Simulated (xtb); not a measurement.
xtb input (GFN2-xTB):

```bash
xtb mol.xyz --gfn 2 --sp --chrg -1 --uhf 0
```
mol.xyz:
```
4

C      0.01969800    -0.00797679     0.73352803
Cl    -0.01247615     1.72980929    -0.06722393
Cl     1.49955960    -0.85425955    -0.13592839
Cl    -1.49403568    -0.87273440    -0.05573993
```

End of the output:

```
         :::::::::::::::::::::::::::::::::::::::::::::::::::::
         ::                     SUMMARY                     ::
         :::::::::::::::::::::::::::::::::::::::::::::::::::::
         :: total energy             -15.989888654152 Eh    ::
         :: gradient norm              0.053621395172 Eh/a0 ::
         :: HOMO-LUMO gap              4.526541113718 eV    ::
         ::.................................................::
         :: SCC energy               -15.993825524761 Eh    ::
         :: -> isotropic ES            0.102343157663 Eh    ::
         :: -> anisotropic ES         -0.009397598215 Eh    ::
         :: -> anisotropic XC         -0.001897513037 Eh    ::
         :: -> dispersion             -0.003855855161 Eh    ::
         :: repulsion energy           0.003936870610 Eh    ::
         :: add. restraining           0.000000000000 Eh    ::
         :: total charge              -1.000000000000 e     ::
         :::::::::::::::::::::::::::::::::::::::::::::::::::::

           -------------------------------------------------
          |                Property Printout                |
           -------------------------------------------------

    * Orbital Energies and Occupations

         #    Occupation            Energy/Eh            Energy/eV
      -------------------------------------------------------------
         1        2.0000           -0.8894490             -24.2031
         2        2.0000           -0.8862955             -24.1173
         3        2.0000           -0.8862955             -24.1173
         4        2.0000           -0.4067541             -11.0683
         5        2.0000           -0.3148706              -8.5681
         6        2.0000           -0.3148706              -8.5681
         7        2.0000           -0.2860066              -7.7826
         8        2.0000           -0.2589130              -7.0454
         9        2.0000           -0.2589130              -7.0454
        10        2.0000           -0.2446713              -6.6578
        11        2.0000           -0.2446713              -6.6578
Note: The following floating-point exceptions are signalling: IEEE_UNDERFLOW_FLAG IEEE_DENORMAL
normal termination of xtb
        12        2.0000           -0.2446121              -6.6562
        13        2.0000           -0.2128500              -5.7919 (HOMO)
        14                         -0.0465027              -1.2654 (LUMO)
        15                         -0.0154783              -0.4212
        16                         -0.0154783              -0.4212
        17                          0.2000767               5.4444
        18                          0.2000767               5.4444
        19                          0.2003238               5.4511
        20                          0.2004107               5.4535
        21                          0.2004107               5.4535
        22                          0.2005988               5.4586
        23                          0.2014869               5.4827
        24                          0.2014869               5.4827
       ...                                ...                  ...
        31                          0.2851266               7.7587
      -------------------------------------------------------------
                  HL-Gap            0.1663473 Eh            4.5265 eV
             Fermi-level           -0.1296763 Eh           -3.5287 eV

     #   Z          covCN         q      C6AA      α(0)
     1   6 C        2.597    -0.039    28.966     8.801
     2  17 Cl       1.017    -0.320   109.465    16.007
     3  17 Cl       1.017    -0.320   109.465    16.007
     4  17 Cl       1.017    -0.320   109.465    16.007

 Mol. C6AA /au·bohr⁶  :       1351.685898
 Mol. C8AA /au·bohr⁸  :      53668.393185
 Mol. α(0) /au        :         56.820787

Wiberg/Mayer (AO) data.
largest (>0.10) Wiberg bond orders for each atom

 ---------------------------------------------------------------------------
     #   Z sym  total        # sym  WBO       # sym  WBO       # sym  WBO
 ---------------------------------------------------------------------------
     1   6 C    2.740 --     4 Cl   0.913     3 Cl   0.913     2 Cl   0.913
     2  17 Cl   0.973 --     1 C    0.913
     3  17 Cl   0.973 --     1 C    0.913
     4  17 Cl   0.973 --     1 C    0.913
 ---------------------------------------------------------------------------

Topologies differ in total number of bonds
Writing topology from bond orders to xtbtopo.mol

molecular dipole:
                 x           y           z       tot (Debye)
 q only:        0.003      -0.001       0.103
   full:       -0.008       0.003      -0.314       0.800
molecular quadrupole (traceless):
                xx          xy          yy          xz          yz          zz
 q only:       -2.510      -0.002      -2.515       0.203      -0.082       5.025
  q+dip:       -2.582      -0.002      -2.587       0.208      -0.084       5.169
   full:       -2.296      -0.002      -2.300       0.185      -0.075       4.597

           -------------------------------------------------
          | TOTAL ENERGY              -15.989888654152 Eh   |
          | GRADIENT NORM               0.053621395172 Eh/α |
          | HOMO-LUMO GAP               4.526541113718 eV   |
           -------------------------------------------------

------------------------------------------------------------------------
------------------------------------------------------------------------
 total:
 SCF:
```
